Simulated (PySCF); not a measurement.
Isomers of C3H8S, one GFN2-xTB conformer each. Single-point energies are computed at PBE0/pcSseg-1 (PySCF, gas phase, no added dispersion term), electronic only.

```tsv
SMILES	GFN2-xTB relative energy (kJ/mol)
CCCS	8.5
CC(C)S	0.0
CCSC	24.6
```

Conformers: `[CH3:1][CH2:2][CH2:3][SH:4]` with C1–C2–C3–S4 -179°, C2–C3–S4–H -61°; `[CH3:1][CH:2]([CH3:3])[SH:4]` with C1–C2–S4–H -62°; `[CH3:1][CH2:2][S:3][CH3:4]` with C1–C2–S3–C4 -74°.

Task: What does PBE0/pcSseg-1 give for the same structures?

Result: 
```csv
SMILES,PBE0/pcSseg-1 E (Eh),PBE0/pcSseg-1 (kJ/mol),GFN2-xTB (kJ/mol),point group
CC(C)S,-517.00560,0.0,0.0,Cs
CCCS,-517.00344,5.7,8.5,–
CCSC,-517.00038,13.7,24.6,C1
```

Both levels put the same isomer lowest; measured from each level's own lowest isomer, the values differ by up to 10.9 kJ/mol (CCSC: 24.6 against 13.7). As drawn, the lowest has an S–H bond, which the highest lacks. Neighbours about 10 kJ/mol apart or less (CC(C)S and CCCS; CCCS and CCSC) can change places with a better method, another conformer or zero-point energy.

Task: Which frontier levels, dipoles and rotational constants go with these structures?

Result: 
| SMILES | HOMO (eV, PBE0/pcSseg-1) | LUMO (eV) | dipole (D) | A, B, C (MHz) |
| --- | --- | --- | --- | --- |
| CC(C)S | -6.72 | 0.70 | 1.84 | 7923, 4469, 3201 |
| CCCS | -6.72 | 0.68 | 1.88 | 23844, 2379, 2279 |
| CCSC | -6.25 | 1.23 | 1.75 | 9752, 3886, 3214 |

Task: As an exercise, what shares would exp(−E/RT) give at 1000 K from these electronic energies alone (no entropy, no degeneracies)?

Result: RT = 8.314 kJ/mol: CC(C)S 58.9 %, CCCS 29.8 %, CCSC 11.4 %.

Run times: 3 timed runs behind this (PBE0/pcSseg-1 NMR shielding; inputs of 12 atoms) needed 7.1 to 16 s of wall time each, on one thread (processor not recorded).
